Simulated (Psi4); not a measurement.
Noncovalent pair: H2S (SMILES S) (first 3 atoms) with H2S (SMILES S); geometry from B3LYP-D3(BJ)/def2-TZVP.
(charge 0, multiplicity 1):
```tsv
atom	x (Å)	y (Å)	z (Å)
S	-0.5316	-0.1702	-0.0467
H	0.1357	0.9816	-0.2242
H	0.5117	-0.9104	-0.4554
S	1.0880	-0.4454	3.6556
H	0.4341	-0.3537	2.4810
H	0.0074	-0.9232	4.2928
```

Computed with SAPT0/jun-cc-pV(D+d)Z in Psi4.

Which attractive term is largest, and how does the interaction split up?

electrostatics -12.8, exchange 18.2, induction -4.4, dispersion -5.2, total -4.3 kJ/mol; the largest attraction is electrostatics.
